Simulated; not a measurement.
# Al₃H (triplet): inputs that go wrong at a displaced geometry (v1)

3 inputs are run for Al₃H (triplet) as typed; the log has to tell whether the result can be used and what must change.

The runs use an electronic-structure code, Gaussian basis; the settings change from run to run.

23 further runs of the same task are left out: 10 that didn't finish, 13 set aside as unsound or not needed. Runs told in other sessions of the task aren't counted.

**1. What is computed**

The geometry is a PBE0/def2-TZVP stationary point (not a proven minimum) with its atoms shifted at random (size 0.040 Å).

4 atoms, charge 0, spin multiplicity 3.

Atoms are counted from 1 here; the program's logs count them from 0.

Bond lengths: Al1–Al2 2.612 Å, Al1–H4 1.973 Å, Al2–Al3 2.665 Å, Al2–H4 1.871 Å. Angles: Al2–Al1–H4 45.6°, Al1–Al2–Al3 96.6°, Al1–Al2–H4 48.8°, Al3–Al2–H4 47.9°, Al1–H4–Al2 85.6°.

Coordinates:

```xyz
4
Al3H
Al   -0.0146    0.5548    1.9650
Al   -0.0154   -1.1786    0.0105
Al    0.0326    0.5980   -1.9754
H    -0.0702    0.6919   -0.0023
```

**2. Input 1**

Input file in.yaml:

```yaml
crystal:
  periodic: [false, false, false]
  atoms:
    - {symbol: Al, position_ang: [-0.014558, 0.554795, 1.964999]}
    - {symbol: Al, position_ang: [-0.015392, -1.178604, 0.010515]}
    - {symbol: Al, position_ang: [0.032572, 0.597962, -1.975429]}
    - {symbol: H, position_ang: [-0.070204, 0.691909, -0.002295]}
basis:
  gaussian: {orbitals: "6-31++G**", point_charges: [{charge: -0.50, position_ang: [4.854, -0.887, -0.665]}]}
magnetization: {spin_polarized: false, initial_magnetization: 2}
hamiltonian: {xc: r2scan}
correlation: {active_space: {window: {electrons: 4, orbitals: 4}}}
```

Launch:

```
$ dft run in.yaml --threads 1 --pin off --events-out ev --progress --plain --max-ram 2393MiB
```

Standard output:

```text
Error: invalid value for `correlation.active_space`: it starts from restricted Hartree–Fock orbitals; set hamiltonian.xc: hf without magnetization.spin_polarized
```

It took 0.03 s on 1 thread of Arm Neoverse N1, shared host.

Diagnosis: The run was refused. An active space is asked on a functional's orbitals. To mend it, start from Hartree-Fock.

**3. Input 2**

Input file in.yaml:

```yaml
crystal:
  periodic: [false, false, false]
  atoms:
    - {symbol: Al, position_ang: [-0.014558, 0.554795, 1.964999]}
    - {symbol: Al, position_ang: [-0.015392, -1.178604, 0.010515]}
    - {symbol: Al, position_ang: [0.032572, 0.597962, -1.975429]}
    - {symbol: H, position_ang: [-0.070204, 0.691909, -0.002295]}
basis:
  gaussian: {orbitals: cc-pVDZ}
correlation: {active_space: {window: {electrons: 4, orbitals: 4}}}
magnetization: {spin_polarized: true, initial_magnetization: 2}
```

Same command.

Standard output:

```text
Error: invalid value for `correlation.active_space`: it starts from restricted Hartree–Fock orbitals; set hamiltonian.xc: hf without magnetization.spin_polarized
```

It took 0.03 s on 1 thread of Arm Neoverse N1, shared host.

What is wrong: The run was refused. An active space is asked on unrestricted orbitals. To mend it, drop spin_polarized: true.

**4. Input 3**

Input file in.yaml:

```yaml
crystal:
  periodic: [false, false, false]
  atoms:
    - {symbol: Al, position_ang: [-0.014558, 0.554795, 1.964999]}
    - {symbol: Al, position_ang: [-0.015392, -1.178604, 0.010515]}
    - {symbol: Al, position_ang: [0.032572, 0.597962, -1.975429]}
    - {symbol: H, position_ang: [-0.070204, 0.691909, -0.002295]}
basis:
  gaussian: {orbitals: cc-pVDZ}
magnetization: {spin_polarized: false, initial_magnetization: 3}
hamiltonian: {xc: hf}
output: {forces: true, orbitals: {seedname: orbitals}}
```

Same command.

Standard output:

```text
Error: a molecule whose nuclei and cores have a total charge of 40 cannot have a net charge of 0 together with 3 unpaired electrons
```

Wall time 0.03 s (1 thread of Arm Neoverse N1, shared host).

Diagnosis: The run was refused. The number of unpaired electrons doesn't fit the electron count. Fix: make charge and initial_magnetization agree.

**5. Summary**

```
input                  level    ended                                                            cause    time
    1  CASSCF(4,4)/6-31++G**  refused              an active space is asked on a functional's orbitals  0.03 s
    2    CASSCF(4,4)/cc-pVDZ  refused                an active space is asked on unrestricted orbitals  0.03 s
    3      HF (ROHF)/cc-pVDZ  refused  the number of unpaired electrons doesn't fit the electron count  0.03 s
```

3 refused.
